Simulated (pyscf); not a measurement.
F–SiH(O–SiH₃)–O–SiH₃ + water (H₂O) + water (H₂O) → HO–SiH(O–SiH₃)–O–SiH₃ + hydrogen fluoride (HF) + water (H₂O), a multi-bond step (singlet surface; F–Si, H–O, H–O broken, O–Si, F–H, H–O formed). PySCF, gas phase, ωB97X-D3(BJ)/def2-SVP geometries. Energies in kcal/mol from the separated reactants.

Small-basis levels: PySCF, no dispersion term, spherical d functions. AM1 to PM7: differences of heats of formation from MOPAC, which are fitted to 298 K values and so differ in kind from electronic energies by zero-point and thermal terms. GFN2-xTB: tblite. Cost: rough CPU time at the saddle relative to B3LYP/6-31G*, from one job on a shared machine.

```json
[
 {"level": "HF/STO-3G", "barrier": "-4.5", "reaction energy": "+6.5", "cost": "0.03"},
 {"level": "MP2/6-31G*", "barrier": "-1.5", "reaction energy": "+15.4", "cost": "0.2"},
 {"level": "PBE/6-31G*", "barrier": "-12.5", "reaction energy": "+16.7", "cost": "2"},
 {"level": "B3LYP/3-21G", "barrier": "-55.3", "reaction energy": "+15.6", "cost": "0.8"},
 {"level": "B3LYP/LANL2DZ", "barrier": "-19.6", "reaction energy": "+9.6", "cost": "0.6"},
 {"level": "B3LYP/6-31G*", "barrier": "-3.0", "reaction energy": "+17.5", "cost": "1"},
 {"level": "M06-2X/6-31G*", "barrier": "-9.3", "reaction energy": "+14.8", "cost": "3"},
 {"level": "B3LYP/6-311+G**", "barrier": "8.8", "reaction energy": "+10.7", "cost": "2"},
 {"level": "PBE/def2-SVP", "barrier": "-17.9", "reaction energy": "+11.7", "cost": "2"},
  {"level": "GFN2-xTB", "barrier": "14.8", "reaction energy": "+16.8", "cost": "–"},
  {"level": "PM3", "barrier": "57.9", "reaction energy": "+6.6", "cost": "–"},
  {"level": "PM6", "barrier": "25.8", "reaction energy": "+19.3", "cost": "–"},
 {"level": "ωB97M-D3(BJ)/def2-TZVP", "barrier": "4.5", "reaction energy": "+11.0", "cost": "–"}
]
```

Against the last row the barrier runs from -59.8 (B3LYP/3-21G) to +53.4 kcal/mol (PM3). ωB97M-D3(BJ)/def2-TZVP has limits of its own. On the reactant side the descent ends in an adduct with a O–Si contact, 1.7 kcal/mol under the separated species and 6.2 kcal/mol under the saddle at ωB97X-D3(BJ)/def2-TZVP. On the product side the descent ends in a bound adduct, 19.2 kcal/mol under the separated species and 13.4 kcal/mol under the saddle at ωB97X-D3(BJ)/def2-TZVP. At ωB97M-D3(BJ) the saddle lies under the separated products, which points to a path from their complex (located at ωB97X-D3(BJ) alone), and parting the products costs more than the saddle. What is counted as formed (O–Si) is already present as a longer contact in the reactant adduct; forming that adduct is a step of its own. One saddle was located; it need not be the lowest between these sides.
